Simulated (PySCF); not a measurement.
Calculated properties of `CCOCC=O` (ethoxyacetaldehyde)

Ethoxyacetaldehyde, C₄H₈O₂.
Geometry (GFN2-xTB, Å), atoms numbered from 1 in this order:
```
atom  x, y, z in Å
C1     1.965   -0.638    0.748
C2     0.509   -0.205    0.695
O3     0.317    0.583   -0.467
C4    -1.006    1.010   -0.639
C5    -1.933   -0.085   -1.116
O6    -3.127   -0.056   -1.046
H7     2.209   -1.220   -0.136
H8     2.609    0.236    0.774
H9     2.140   -1.239    1.635
H10   -0.151   -1.085    0.671
H11    0.251    0.387    1.586
H12   -0.981    1.775   -1.424
H13   -1.410    1.471    0.276
H14   -1.392   -0.934   -1.578
```

Among its groups: aldehyde and ether.

**GFN2-xTB geometry**

```
Point group of the GFN2-xTB geometry                  : C1
Rotational constants A, B, C of the GFN2-xTB geometry : 11.073, 1.595, 1.498 GHz
```

From PBE0/def2-SVPD ground state and vertical TDDFT (core frozen in the response) (PySCF):

```
Dipole moment                                                     : 2.33 D
HOMO energy                                                       : -7.40 eV
LUMO energy                                                       : -1.10 eV
HOMO–LUMO gap                                                     : 6.30 eV
Lowest singlet excitation                                         : 4.10 eV (302 nm, f = 0.000)
Strongest line among the 6 lowest singlet transitions             : S5 at 7.45 eV (167 nm, f = 0.060)
Lowest triplet excitation (Tamm–Dancoff)                          : 3.49 eV
Static isotropic polarisability                                   : 57.9 au
Electronic spatial extent ⟨r²⟩ about the centre of nuclear charge : 801 bohr²
```

From PBE0/pcSseg-1 ground state and GIAO shieldings, non-relativistic (PySCF):

```
Lowest Hirshfeld atomic charge                              : -0.22 e on O6
Highest Hirshfeld atomic charge                             : +0.13 e on C5
13C chemical shifts (computed TMS as zero) by class         : 214.7 (C5), 80.7 (C4), 71.6 (C2), 18.0 (C1) ppm
1H chemical shifts (computed TMS as zero) by class          : 10.28 (H14), 4.01 (H12/H13), 3.58 (H10/H11), 1.40 (H7/H8/H9) ppm
Isotropic shieldings of nuclei other than C and H, by class : -384 (O6), 294 (O3) ppm
Mayer bond orders between heavy atoms                       : C1–C2 1.07, C2–O3 0.90, O3–C4 0.94, C4–C5 0.95, C5–O6 2.03
```

Monoisotopic mass from the formula: 88.0524 u.

The polarisability is 8.59 Å³ as a volume (1 au = 0.148185 Å³), or 1.21 au for each of the 48 electrons. The largest Löwdin shares of the HOMO are 0.39 on O6, 0.20 on O3, 0.14 on C5 and 0.10 on C4. The vertical singlet–triplet gap S1 − T1 is 0.61 eV (TDDFT singlet less Tamm–Dancoff triplet; S1: HOMO→LUMO, weight 0.92; T1: HOMO→LUMO, weight 0.88). S1 lies 2.20 eV below the HOMO–LUMO gap; its leading configuration is HOMO→LUMO, weight 0.92. With B = h/(8π²I), that is 505.379 GHz u Å² over I, the principal moments of inertia are 45.6, 316.9 and 337.5 u Å² (most abundant isotopes); the inertial defect Ic − Ia − Ib is -25.0 u Å² (zero for a rigid planar frame, negative otherwise).

The structure is a single GFN2-xTB conformer in the gas phase; no vibrational or solvent corrections. NMR classes are plain means over equivalent atoms (diastereotopic ones count apart unless rotation or inversion swaps them), as if these changed places fast; in this geometry the members of some classes differ.

Wall time of the runs with 14 atoms in the input: PBE0/pcSseg-1 NMR shielding, 29 s; TDDFT PBE0/def2-SVPD, 40 s. They ran on one thread of Intel Xeon at 2.7 GHz. Each time covers all that its run computed. The hosts were shared with other jobs, which can slow a run.
